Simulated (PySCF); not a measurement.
Screening by computed properties: pick the candidate that meets the target.

Species are written as SMILES; each is one conformer at its optimised geometry, gas phase (atoms past krypton carry core potentials, spin–orbit coupling is left out). Electronic properties by PySCF.

The conformers computed, where there is a choice (atom-mapped SMILES and torsion angles):
- `[CH2:1]=[CH:2][CH2:3][C:4]#[C:5][C:6]#[C:7][C:8]([F:9])([F:10])[F:11]`: C1–C2–C3–C4 -124°
- `[CH3:1][NH:2][BH2-:3][NH2+:4][CH3:5]`: C1–N2–B3–N4 103°, N2–B3–N4–C5 -179°
- `[CH2:1]=[CH:2][CH2:3][GaH2-:4][O+:5]([CH3:6])[CH3:7]`: C1–C2–C3–Ga4 -110°, C2–C3–Ga4–O5 48°, C3–Ga4–O5–C6 63°
- `[O:1]=[C:2]([OH:3])[SiH:4]1[CH2:5][SiH2:6][CH2:7]1`: O1–C2–Si4–C5 45°, H–O3–C2–O1 0°
- `[CH2:1]=[CH:2][CH2:3][C@@H:4]([F:5])[CH2:6][N:7]=[CH2:8]`: C1–C2–C3–C4 125°, C2–C3–C4–F5 59°, C3–C4–C6–N7 -53°, C4–C6–N7–C8 -114°

The conformers of `F[SiH]1N[SiH2]N[SiH2]N1` aren't listed.

Question: Wanted: vertical ionisation energy above 9.9 eV (ΔSCF CAM-B3LYP/def2-SVPD) and lowest triplet excitation (Tamm–Dancoff) above 7 eV (TDA CAM-B3LYP/def2-SVPD), at PBE0-D3(BJ)/def2-SVP geometries. Which candidate meets both?
A. `CB=O` (CH3BO)
B. `N1[SiH2]N[SiH](N[SiH2]1)F` (FH8N3Si3)
C. `C=[CH][Sn]([Br])([Br])[CH]=C` (C4H6Br2Sn)
D. `[SiH3]P([SiH3])[SiH3]` (H9PSi3)
E. `[CH3][Cu]<-[c-]1[nH]cc[nH+]1` (C4H7CuN2)

Answer: A. Computed values:
```csv
species,vertical ionisation energy,lowest triplet excitation (Tamm–Dancoff)
[CH3][Cu]<-[c-]1[nH]cc[nH+]1 (C4H7CuN2),7.18 eV,3.70 eV
[SiH3]P([SiH3])[SiH3] (H9PSi3),9.11 eV,5.31 eV
N1[SiH2]N[SiH](N[SiH2]1)F (FH8N3Si3),9.68 eV,6.21 eV
C=[CH][Sn]([Br])([Br])[CH]=C (C4H6Br2Sn),10.07 eV,4.25 eV
CB=O (CH3BO),12.69 eV,7.29 eV
```

Question: Wanted: static isotropic polarisability below 91 au (CAM-B3LYP/def2-SVPD) and lowest singlet excitation above 7 eV (TDDFT CAM-B3LYP/def2-SVPD), at PBE0-D3(BJ)/def2-SVP geometries. Which candidate meets both?
A. `F[SiH]1N[SiH2]N[SiH2]N1` (FH8N3Si3)
B. `C=[CH][Sn]([Br])([Br])[CH]=C` (C4H6Br2Sn)
C. `[SiH3]P([SiH3])[SiH3]` (H9PSi3)
D. `[CH3][Cu]<-[c-]1[nH]cc[nH+]1` (C4H7CuN2)
E. `C(CC#CC#CC(F)(F)F)=C` (C8H5F3)
F. `B(=O)C` (CH3BO)

Answer: F. Computed values:
```csv
species,static isotropic polarisability,lowest singlet excitation
B(=O)C (CH3BO),28.4 au,8.35 eV
[CH3][Cu]<-[c-]1[nH]cc[nH+]1 (C4H7CuN2),89.9 au,4.03 eV
F[SiH]1N[SiH2]N[SiH2]N1 (FH8N3Si3),91.9 au,6.55 eV
C(CC#CC#CC(F)(F)F)=C (C8H5F3),108.7 au,4.54 eV
[SiH3]P([SiH3])[SiH3] (H9PSi3),114.8 au,5.91 eV
C=[CH][Sn]([Br])([Br])[CH]=C (C4H6Br2Sn),132.1 au,5.41 eV
```

Question: Wanted: electronic spatial extent ⟨r²⟩ about the centre of nuclear charge between 1200 bohr² and 1280 bohr² (B3LYP/def2-SVPD) and smallest rotational constant below 1.6 GHz (PBE0-D3(BJ)/def2-SVP), at PBE0-D3(BJ)/def2-SVP geometries. Which candidate meets both?
A. `CN[BH2-][NH2+]C`
B. `C=CC[C@@H](F)CN=C`
C. `O=C(O)[SiH]1C[SiH2]C1`
D. `C=C[CH2][GaH2-][O+](C)C`

Answer: D. Computed values:
```
                species  electronic spatial extent ⟨r²⟩ about the centre of nuclear charge  smallest rotational constant
        CN[BH2-][NH2+]C                                                          673 bohr²                     2.008 GHz
  O=C(O)[SiH]1C[SiH2]C1                                                         1156 bohr²                     1.117 GHz
C=C[CH2][GaH2-][O+](C)C                                                         1271 bohr²                     1.034 GHz
      C=CC[C@@H](F)CN=C                                                         1292 bohr²                     0.935 GHz
```

Wall time of the runs: TDDFT CAM-B3LYP/def2-SVPD (6 runs, 6 to 16 atoms), 7.5 s to 9.1 min each; TDDFT B3LYP/def2-SVPD (4 runs, 15 to 20 atoms), 48 s to 7 min each; PBE0-D3(BJ)/def2-SVP geometry optimisation (4 runs, 15 to 20 atoms), 54 s to 8.1 min each. They ran on one thread of various Arm Neoverse and Intel Xeon processors (where recorded). The times give a sense of scale, and aren't a controlled comparison. Some hosts were shared with other jobs.
